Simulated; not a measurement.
The multiplicity was assumed; other spin states weren't computed.

**H18MnN6 (charge +2) (charge 2, multiplicity 6)**

The numbers are results of PBE0-D3(BJ)/def2-TZVP // PBE-D3(BJ)/def2-SVP, not measurements.

```yaml
highest_occupied_spin_orbital: -14.14 eV
charge on the central atom (Mulliken): 0.98 e
total_energy: -40533.13 eV
cost: very roughly 90 core-seconds
```

Bond lengths (Å): Mn1–N2 2.331, Mn1–N6 2.331, Mn1–N10 2.331, Mn1–N14 2.331, Mn1–N18 2.331, Mn1–N22 2.331, N2–H3 1.033, N2–H4 1.033, N2–H5 1.033, N6–H7 1.033, N6–H8 1.033, N6–H9 1.033, N10–H11 1.033, N10–H12 1.033, N10–H13 1.033, N14–H15 1.033, N14–H16 1.033, N14–H17 1.033, N18–H19 1.033, N18–H20 1.033, N18–H21 1.033, N22–H23 1.033, N22–H24 1.033, N22–H25 1.033. Bond angles (°): N2–Mn1–N6 89.7, N2–Mn1–N10 89.8, N2–Mn1–N14 175.7, N2–Mn1–N18 87.3, N2–Mn1–N22 93.4, N6–Mn1–N10 89.7, N6–Mn1–N14 93.4, N6–Mn1–N18 175.7, N6–Mn1–N22 87.3, N10–Mn1–N14 87.3, N10–Mn1–N18 93.3, N10–Mn1–N22 175.7, N14–Mn1–N18 89.7, N14–Mn1–N22 89.7, N18–Mn1–N22 89.8, Mn1–N2–H3 114.9, Mn1–N2–H4 113.8, Mn1–N2–H5 115.1, H3–N2–H4 104.0, H3–N2–H5 103.9, H4–N2–H5 103.8, Mn1–N6–H7 114.9, Mn1–N6–H8 113.8, Mn1–N6–H9 115.2, H7–N6–H8 104.0, H7–N6–H9 103.9, H8–N6–H9 103.8, Mn1–N10–H11 114.9, Mn1–N10–H12 113.8, Mn1–N10–H13 115.2, H11–N10–H12 104.0, H11–N10–H13 103.9, H12–N10–H13 103.8, Mn1–N14–H15 115.2, Mn1–N14–H16 114.9, Mn1–N14–H17 113.8, H15–N14–H16 103.9, H15–N14–H17 103.8, H16–N14–H17 104.0, Mn1–N18–H19 115.1, Mn1–N18–H20 114.9, Mn1–N18–H21 113.8, H19–N18–H20 103.9, H19–N18–H21 103.8, H20–N18–H21 104.0, Mn1–N22–H23 115.2, Mn1–N22–H24 114.9, Mn1–N22–H25 113.8, H23–N22–H24 103.9, H23–N22–H25 103.8, H24–N22–H25 104.0.
Charge +2, spin multiplicity 6.
